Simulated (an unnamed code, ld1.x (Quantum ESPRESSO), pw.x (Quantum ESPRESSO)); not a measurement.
# As: does the TM potential hold in the solid?

ld1.x (Quantum ESPRESSO) 7.5 input, shortened:

```
&input
   title='As', zed=33., rel=1, dft='PBE', iswitch=3,
   config='[Ar] 3d10 4s2 4p3'
 /
 &inputp
   pseudotype=2, tm=.true., lloc=0,
   nlcc=.false.
 /
2
4P  2  1   3.00   0.00  2.42  2.42  0.0
4S  1  0   2.00   0.00  1.60  1.60  0.0
 &test
   configts(1)='4s2 4p3'
 /
```

Atomic tests: cutoffs needed: 35 Ry and 50 Ry (the cutoffs (Ry, on a coarse ladder) from which the occupation-weighted sum of valence levels, in a spherical-Bessel basis at the reference potential, stays within 10 and 1 mRy of its value at 400 Ry); ghost test: ghost state, extra bound levels that the all-electron valence spectrum of the same l lacks: p at -2400.6 eV; a true bound ghost makes a file unfit for plane-wave use (spherical-Bessel basis up to 400 Ry, 20 bohr box); largest excitation error: -69 meV (all-electron minus pseudo) for 4s2 4p0, out of 7 test configurations.

Crystal test: diamond As in pw.x 7.5, no spin, 8³ k-points, Fermi–Dirac smearing 0.01 Ry, cutoffs 60/240 Ry. The reference is all-electron LAPW (unnamed code) with the same functional, mesh and smearing; V0 and B0 come from Birch–Murnaghan fits to the pressures at five volumes. Errors are pseudo minus all-electron; Δ is the rms difference of the E(V) curves that follow from these fits, minima aligned, over ±6 % about the mean V0. Mesh and smearing are coarse, so the numbers serve the comparison and aren't converged zero-temperature values; the lattice is a test structure that the element need not adopt.

All-electron: a0 = 6.120 Å (V0 = 28.65 Å³/atom), B0 = 46.1 GPa.

**Question.** How far does the potential miss the all-electron equation of state?

**Answer.** converged, but broken (pressure over 100 GPa off). The pressure does not cross zero within the volumes sampled, so no fit is given. Note: ghost state, extra bound levels that the all-electron valence spectrum of the same l lacks: p at -2400.6 eV. A true bound ghost makes a file unfit for plane-wave use. A pressure error of this size marks a broken potential; the numbers have no physical meaning.

```tsv
V (Å³/atom)	P all-electron (GPa)	P pseudo (GPa)
27.211	2.62	-4786.36
27.927	1.24	-4661.84
28.643	0.02	-4562.42
29.359	-1.07	-4472.32
30.075	-2.04	-4373.68
```

**Question.** At the middle volume, how do free energy and pressure move when the wave cutoff is lowered (ecutrho kept at four times it)?

**Answer.**

```json
{"cutoff (Ry)": "27", "shift of F (meV/atom)": "+1389486.8", "shift of P (GPa)": "-21264.91"}
{"cutoff (Ry)": "36", "shift of F (meV/atom)": "+595678.8", "shift of P (GPa)": "+4227.84"}
{"cutoff (Ry)": "48", "shift of F (meV/atom)": "+394945.6", "shift of P (GPa)": "-2177.13"}
```

The run at the middle volume (29 k-points, 8 iterations) took about 18 s on one core of a shared host (Neoverse-V1, 32 threads, 247 GiB, load 22).
